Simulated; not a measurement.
A made-up structure of C2NS, doublet:

N1  (0.614, -0.105, 0.423)
C2  (1.597, -0.260, 1.039)
C3  (-0.557, 0.058, -0.205)
S4  (-1.654, 0.307, -1.257)
(Å)

It is relaxed with PBE-D4/def2-SVP and then PBE0-D4/def2-TZVP. Atoms count as bonded within 1.22 times the sum of their covalent radii (H–H: 0.88 Å). The end point is not checked to be a true minimum.

Does its bonding change? (A judgement: the text doesn't fix the answer.)

By the calculation: No: no bond forms or breaks.

Where it ends: The first stage lowers the energy by 0.30 eV in 8 steps. It ends as C₂NS ([C][N][C][S]):
N1  (0.563, -0.098, 0.395)
C2  (1.606, -0.241, 0.949)
C3  (-0.654, 0.025, -0.038)
S4  (-1.514, 0.314, -1.306)
(Å)

Labels in which every atom is bracketed show which atoms are joined, not bond orders.

For scale, one of the runs: PBE0-D4/def2-TZVP relaxation, 130 basis functions, launched by `dft run in.yaml --threads 2 --pin off --events-out ev --progress --plain --max-ram 4352MiB`. Hardware: 2 CPU threads of an Arm Neoverse V2, shared host. Wall time about 26 s.
